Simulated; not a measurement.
System: 1T (CdI2-type) HfSe2. Method: PBE0-D3(BJ) (plane waves, PAW).

The run printed, among other lines:

```
Relaxation: its limit of steps is 80 (relax.max_steps)
Crystal: 3 atoms, lattice volume = 73.941 Å³
Basis set: ecut = 460 eV, 1701 PW (Γ), exchange–correlation on 54×54×90 points (8 copies of the dense FFT grid, shifted against one another)
Bands: 35, of which v1, the nominal top of the filled ones, is band 29 counted from 1 (28 counted from 0)
Symmetry: 12 space group operations
Space group: P-3m1 (ITA 164), of the structure as read, at distance tolerance 4.2e-5 Å
k-points: 43 of 324
Functional: x = pbe(κ = 0.804, μ = 0.2195149727645171), c = pbe(β = 0.06672455060314922), warm-up for x = 0.75 pbe(κ = 0.804, μ = 0.2195149727645171) + 0.25 exact, c = pbe(β = 0.06672455060314922)
SCF iter   1: F=—  HF=-26664.727852 eV  |F-HF|=—  |Δ(HF+E_count)|=         —  Δρ=1.65e-3  dr2=1.42e-3
SCF iter   2: F=—  HF=-26664.728460 eV  |F-HF|=—  |Δ(HF+E_count)|=   6.08e-4  Δρ=8.11e-4  dr2=5.00e-4
  ...
SCF 1 converged in 10 iterations: F = -26664.728573 eV  dr2 = 2.43e-12
Crystal: 3 atoms, lattice volume = 73.941 Å³
Initial density: handed on by an earlier stage of this run
Functional: x = 0.75 pbe(κ = 0.804, μ = 0.2195149727645171) + 0.25 exact, c = pbe(β = 0.06672455060314922)
  ...
Crystal: 3 atoms, lattice volume = 73.941 Å³
Crystal: 3 atoms, lattice volume = 73.941 Å³
Crystal: 3 atoms, lattice volume = 73.941 Å³
Crystal: 3 atoms, lattice volume = 73.941 Å³
SCF 13 converged in 2 iterations: F = -26665.931840 eV  dr2 = 7.41e-12
Crystal: 3 atoms, lattice volume = 73.941 Å³
Crystal: 3 atoms, lattice volume = 73.941 Å³
Crystal: 3 atoms, lattice volume = 73.941 Å³
SCF 16 converged in 3 iterations: F = -26665.931867 eV  dr2 = 3.97e-12
Crystal: 3 atoms, lattice volume = 73.941 Å³
SCF 17 converged in 6 iterations: F = -26665.931873 eV  dr2 = 1.96e-11
Crystal: 3 atoms, lattice volume = 73.941 Å³
SCF iter   2: F=—  HF=-26665.931873 eV  |F-HF|=—  |Δ(HF+E_count)|=  1.56e-10  Δρ=1.93e-7  dr2=3.00e-11
SCF iter   3: F=-26665.931873 eV  HF=-26665.931873 eV  |F-HF|=1.46e-11  |Δ(HF+E_count)|=  2.62e-10  Δρ=1.04e-7  dr2=2.41e-11
SCF 18 converged in 3 iterations: F = -26665.931873 eV  dr2 = 2.41e-11
Free energy (F): -26665.931873 eV
Internal energy: -26665.931873 eV  (E = F + TS)
E sigma→0 (E₀):  -26665.931873 eV
Fermi energy:    11.107502 eV
--- Forces (eV/Å), atoms counted from 1 ---
  atom   1  Hf     0.00000000     0.00000000     0.00000000
  atom   2  Se     0.00000000    -0.00000000     0.00220636
  atom   3  Se    -0.00000000     0.00000000    -0.00220636
--- Stress (GPa, compression-positive) ---
       -0.816845       0.000000      -0.000000
        0.000000      -0.816845       0.000000
       -0.000000       0.000000      -0.789716
  P = ⅓ Tr σ = -0.8078 GPa (-8.078 kbar)
```

Q: Write an input file that could have produced this run (the log leaves some choices open).

A: One answer among several that fit: 
Input:
```yaml
crystal:
  lattice:
    - [1.87338586, -3.2447994917, 0.0]
    - [1.87338586, 3.2447994917, 0.0]
    - [0.0, 0.0, 6.0819226269]
  atoms:
    - { symbol: Hf, position: [0.0, 0.0, 0.0] }
    - { symbol: Se, position: [0.3333333333, 0.6666666667, 0.2599197161] }
    - { symbol: Se, position: [0.6666666667, 0.3333333333, 0.7400802839] }
basis:
  ecutwfc: 460
  ecutrho_ratio: 4
  xc_grid: 2
kpoints:
  mp_grid: { grid: [9, 9, 4] }
hamiltonian:
  xc: pbe0
  dispersion: d3bj
  pseudopotentials: { kind: paw }
scf:
  occupations: { method: fermi_dirac, width: 0.01 }
output:
  forces: true
  stress: true
  eigenvalues: true
relax:
  f_tol: 0.01
  escape_saddle: false
  max_steps: 80
  cell: { stress_tol: 0.05, fix: [volume] }
```

The cell is one volume of an energy–volume scan, off the minimum.

The PAW data were made under PBE.

Computing time: roughly 24 core-minutes.
